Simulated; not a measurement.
Cost against result

Saddle point of C$_{2}$H$_{5}$Cl$_{2}$ (charge -1), closed shell ([C₂H₅Cl ([CH3][CH2][Cl]) + Cl]⁻ → [C₂H₅Cl ([CH3][CH2][Cl]) + Cl]⁻; bonds formed: C2–Cl4; bonds broken: Cl1–C2), PBE0-D4/def2-TZVPD structure:

```
atom    x (Å)    y (Å)    z (Å)
 Cl1  -2.4026  -0.5469  -0.5988
  C2  -0.3237  -0.2327   0.4406
  C3   0.4567   0.3539  -0.6907
 Cl4   1.4766  -0.1837   2.0016
  H5  -0.3345  -1.2900   0.6213
  H6  -0.8411   0.3961   1.1396
  H7  -0.1909   0.4943  -1.5568
  H8   1.2814  -0.3059  -0.9620
  H9   0.8781   1.3150  -0.3950
```

Barriers are electronic and count from the start structure reached by relaxing down the imaginary mode.

Computed with an electronic-structure code (basis: as named in each row); correlated methods freeze the cores. B3LYP uses VWN-RPA correlation. Extrapolation: Hartree–Fock as exp(−7.88 √X), correlation as X^−2.97.

Times are rough, for one single point on 4 threads of a shared host (Oxide Virtual Turin-like).

The estimate by CCSD(T) at an estimated basis limit (MP2 extrapolated from triple and quadruple zeta, plus CCSD(T) − MP2 in triple zeta) is 72.9 kJ/mol.

| method | basis | time (s) | barrier (kJ/mol) | method less estimate |
| --- | --- | --- | --- | --- |
| HF | STO-3G | under 1 | 114.1 | 41.2 |
| PBE-D4 | STO-3G | under 1 | -15.6 | -88.5 |
| SPW92 | def2-SVP | under 1 | 35.8 | -37.1 |
| B3LYP-D4 | 6-31G | under 1 | 17.0 | -55.8 |
| PBE-D4 | def2-SVP | under 1 | 34.3 | -38.5 |
| PBE0-D4 | def2-SVP | under 1 | 53.1 | -19.7 |
| SPW92 | def2-TZVPPD | 1 | 45.5 | -27.3 |
| PBE-D4 | def2-TZVPPD | 2 | 45.5 | -27.3 |
| BLYP-D4 | def2-TZVPPD | 2 | 36.6 | -36.2 |
| wB97M-V | def2-SVP | 2 | 63.4 | -9.5 |
| CCSD(T) | def2-SVP | 2 | 76.2 | 3.3 |
| PBE0-D4 | def2-TZVPPD | 3 | 64.0 | -8.9 |
| BHLYP-D4 | def2-TZVPPD | 3 | 69.8 | -3.0 |
| B3LYP-D4 | def2-TZVPPD | 3 | 53.2 | -19.7 |
| CAM-B3LYP-D4 | def2-TZVPPD | 3 | 69.6 | -3.2 |
| r2SCAN-D4 | def2-TZVPPD | 4 | 49.3 | -23.6 |
| r2SCAN0-D4 | def2-TZVPPD | 4 | 64.8 | -8.0 |
| RPA on PBE | def2-TZVPPD | 5 | 62.2 | -10.7 |
| B2PLYP | def2-TZVPPD | 6 | 62.8 | -10.0 |
| PBE-QIDH | def2-TZVPPD | 6 | 76.4 | 3.5 |
| wB97X-V | def2-TZVPPD | 6 | 78.7 | 5.8 |
| B97M-V | def2-TZVPPD | 8 | 57.4 | -15.4 |
| wB97M-V | def2-TZVPPD | 8 | 72.0 | -0.9 |
| MP2 | def2-QZVPPD | 24 | 81.4 | 8.6 |
| CCSD(T) | def2-TZVPPD | 110 | 72.2 | -0.7 |

All methods are single points on the PBE0-D4 structures; a negative value means that the method puts the saddle structure below the start.

No T1 diagnostic of these runs exceeds 0.017.

Labels in which every atom is bracketed show which atoms are joined, not bond orders.
